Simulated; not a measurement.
# C₂H₄S (SMILES C=CS): energies and forces away from the minimum

The task here is to estimate one member of a computed series from the others.

Computed with an electronic-structure code, Gaussian basis. Level: single points with forces in def2-TZVPP.

Levels: PBE-D4, r2SCAN-D4, PBE0-D4, wB97M-V, Hartree-Fock, MP2, CCSD, CCSD(T). Each coordinate is moved by a Gaussian draw of the width named (0.7 of it for atoms other than hydrogen): 0.09, 0.04 Å.

Cores are frozen in the correlated methods.

13 further runs of the same task are left out: 13 set aside as unsound or not needed.

### The system as given

The minimum, relaxed at PBE0-D4: SMILES `C=CS`, 7 atoms, charge 0, spin multiplicity 1.

Atoms are counted from 1 here; the program's logs count them from 0.

Bond lengths: C1–C2 1.327 Å, C1–H4 1.084 Å, C1–H5 1.082 Å, C2–S3 1.751 Å, C2–H6 1.084 Å, S3–H7 1.340 Å. Angles: C2–C1–H4 122.3°, C2–C1–H5 120.2°, H4–C1–H5 117.5°, C1–C2–S3 123.6°, C1–C2–H6 120.9°, S3–C2–H6 115.5°, C2–S3–H7 96.7°.

As a file:

```xyz
7
charge 0, multiplicity 1
C    -0.9490    0.3204   -0.5322
C     0.2244    0.1551    0.0645
S     0.7973   -1.3866    0.6652
H    -1.6391   -0.5006   -0.6916
H    -1.2495    1.3003   -0.8804
H     0.8968    0.9923    0.2122
H     1.9803   -0.9489    1.1164
```

Energies of the minimum (eV), from earlier single points: PBE-D4 -12967.53320, r2SCAN-D4 -12972.93864, PBE0-D4 -12968.64006, B3LYP-D4 -12975.86788, wB97M-V -12973.22835, CCSD(T) -12957.37105.

Set-up of the first run:

ccsdt-tzvpp/in.yaml

```yaml
crystal:
  periodic: [false, false, false]
  atoms:
    - {symbol: C, position_ang: [-0.983964, 0.240658, -0.474717]}
    - {symbol: C, position_ang: [0.175266, 0.124849, 0.023684]}
    - {symbol: S, position_ang: [0.753579, -1.463485, 0.673644]}
    - {symbol: H, position_ang: [-1.505093, -0.537272, -0.724785]}
    - {symbol: H, position_ang: [-1.378982, 1.206877, -0.989958]}
    - {symbol: H, position_ang: [0.822214, 0.908603, 0.180668]}
    - {symbol: H, position_ang: [1.946282, -0.818019, 1.164783]}
basis:
  gaussian: {orbitals: def2-TZVPP}
correlation: {method: ccsd_t}
output: {forces: true}
```

The command line of these runs was not kept.

Among the steps run: Structure 1, width 0.09 Å; Structure 2, width 0.04 Å.

One of the session's tables, all rows but one given; the rest of the session is left out.

```
   method  RMS force component (eV/Å)  angle to CCSD(T) forces (°)  dipole (D)
   PBE-D4                       1.655                          5.5        1.09
r2SCAN-D4                           ?                            ?           ?
  PBE0-D4                       1.731                          5.8        1.13
  wB97M-V                       1.733                          5.9        1.10
  CCSD(T)                       1.562                    reference        1.09
```

Estimate the missing values for r2SCAN-D4.

**Answer.** RMS force component (eV/Å): 1.655; angle to CCSD(T) forces (°): 4.4; dipole (D): 1.14.

Run times: 57 timed runs behind this (inputs of 7 atoms) took 1.5 s to 1.9 min of wall time each (median 3.8 s), on 2 threads (processor not recorded). For example: PBE-D4/def2-TZVPP (11 runs), 1.5 to 1.9 s each; B3LYP-D4/def2-TZVPP, 2.1 s; PBE0-D4/def2-TZVPP (11 runs), 2 to 2.7 s each; wB97M-V/def2-TZVPP (10 runs), 6.5 to 8 s each; PBE0-D4/def2-TZVP relaxation, 12 s; CCSD(T)/def2-TZVPP (11 runs), 21 s to 1.9 min each. This isn't a like-for-like benchmark. The program was a development build.
